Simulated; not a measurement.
Species: magnesium atom, Mg, net charge 0, singlet state.

Basis-set convergence of Hartree-Fock and CCSD correlation energies (hartree) with the program. Correlated levels leave the core frozen unless marked. No spin-orbit coupling. Non-relativistic.

| basis | functions | E(HF) | E(corr, CCSD) |
|---|---|---|---|
| def2-SVPD | 21 | -199.53485 | -0.03221 |
| def2-TZVPPD | 35 | -199.60665 | -0.03292 |
| def2-QZVPPD | 63 | -199.61449 | -0.03380 |

Extrapolating the two largest sets (X = 3 and 4) as X^-3: E(corr) = (64·(-0.03380) - 27·(-0.03292))/37 = -0.0344 Eh, an estimate of the basis-set limit. The largest set recovers 98.1 % of it, the smallest 93.5 %.
